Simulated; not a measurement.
Input file:

```yaml
crystal:
  periodic: [false, false, false]
  atoms:
    - {symbol: C, position_ang: [0.000000, 0.000000, 0.000000]}
    - {symbol: F, position_ang: [0.000000, 0.000000, 2.631000]}
basis:
  gaussian: {orbitals: 6-31G}
total_charge: 1
magnetization: {spin_polarized: true, initial_magnetization: 2}
hamiltonian: {pseudopotentials: {relativity: none}}
correlation: {method: ccsdt_q_b, electrons: outside_noble_gas}
```

```sh
$ dft run in.yaml --threads 1 --pin off --events-out ev --progress --plain --max-ram 2393MiB
```

Task: Roughly how long does this take on 1 thread of Arm Neoverse V1, shared host, and how much host memory?

Result: 7.5 s wall and 0.14 GiB.

```
325 factors; integrals over basis functions are off by at most 2.3e-8 eV
mean field evaluation 1: about -3692.1302 eV, gradient 5.6e1 eV
mean field evaluation 2: about -3692.1452 eV, gradient 5.6e1 eV
mean field evaluation 4: about -3699.9463 eV, gradient 3.6e1 eV
mean field evaluation 8: about -3718.1266 eV, gradient 2.4e-1 eV
mean field evaluation 16: about -3718.1455 eV, gradient 2.1e-1 eV
mean field evaluation 32: about -3718.4705 eV, gradient 4.1e-6 eV
mean field evaluation 64: about -3692.1302 eV, gradient 5.6e1 eV
mean field evaluation 96: about -3718.3169 eV, gradient 1.7e-1 eV
mean field evaluation 128: about -3718.3172 eV, gradient 3.4e-6 eV
mean field evaluation 160: about -3718.4674 eV, gradient 9.4e-2 eV
...
mean field -3718.47050937 eV, -136.6512707495 hartree, gradient 2.3e-8 eV, S^2 2.002565; 23 other end points of the search recorded, 0 dependent functions left out
determinant -3718.47050937 eV, -136.6512707495 hartree, with singles and doubles -3722.14329741 eV, -136.7862432203 hartree
determinant -3718.46007598 eV, -136.6508873296 hartree, with singles and doubles -3722.13231924 eV, -136.7858397800 hartree
determinant -3718.31723074 eV, -136.6456378638 hartree, with singles and doubles -3721.96917943 eV, -136.7798445028 hartree
determinant -3718.18069896 eV, -136.6406204135 hartree, with singles and doubles -3721.81800062 eV, -136.7742887838 hartree
determinant -3718.12855701 eV, -136.6387042322 hartree, with singles and doubles -3721.75096004 eV, -136.7718250882 hartree
determinant -3718.47050937 eV, -136.6512707495 hartree, with singles and doubles -3722.14465033 eV, -136.7862929394 hartree
determinant -3718.46007598 eV, -136.6508873296 hartree, with singles and doubles -3722.13343104 eV, -136.7858806380 hartree
determinant -3718.31723074 eV, -136.6456378638 hartree, with singles and doubles -3721.96954741 eV, -136.7798580256 hartree
determinant -3718.18069896 eV, -136.6406204135 hartree, with singles and doubles -3721.81861041 eV, -136.7743111932 hartree
determinant -3718.12855701 eV, -136.6387042322 hartree, with singles and doubles -3721.75196389 eV, -136.7718619788 hartree
2 core orbitals not correlated: weight in the atoms' cores, before any rotation towards them, 1.000 or more for the frozen orbitals, at most 0.000 for the correlated occupied ones
reference -3718.47050937 eV, -136.6512707495 hartree; 6, 4 occupied and 10, 12 virtual orbitals, 325 factors
second order -2.91987015 eV of doubles, -0.00000000 eV of singles
...
cycle 140  -3.70863262 eV  change   -3.4e-8 eV  update   5.6e-7
cycle 141  -3.70863266 eV  change   -4.8e-8 eV  update   9.5e-7
cycle 142  -3.70863249 eV  change    1.7e-7 eV  update   5.1e-7
cycle 143  -3.70863225 eV  change    2.5e-7 eV  update   7.0e-7
cycle 144  -3.70863176 eV  change    4.9e-7 eV  update   6.2e-7
cycle 145  -3.70863142 eV  change    3.4e-7 eV  update   5.9e-7
cycle 146  -3.70863096 eV  change    4.6e-7 eV  update   9.8e-7
cycle 147  -3.70863039 eV  change    5.7e-7 eV  update   1.3e-6
cycle 148  -3.70863013 eV  change    2.6e-7 eV  update   1.7e-6
cycle 149  -3.70862998 eV  change    1.5e-7 eV  update   9.5e-7
perturbative correction -0.00246630 eV, -0.0000906349 hartree
Total energy: -3722.18160565 eV, -136.7876510223 hartree
```
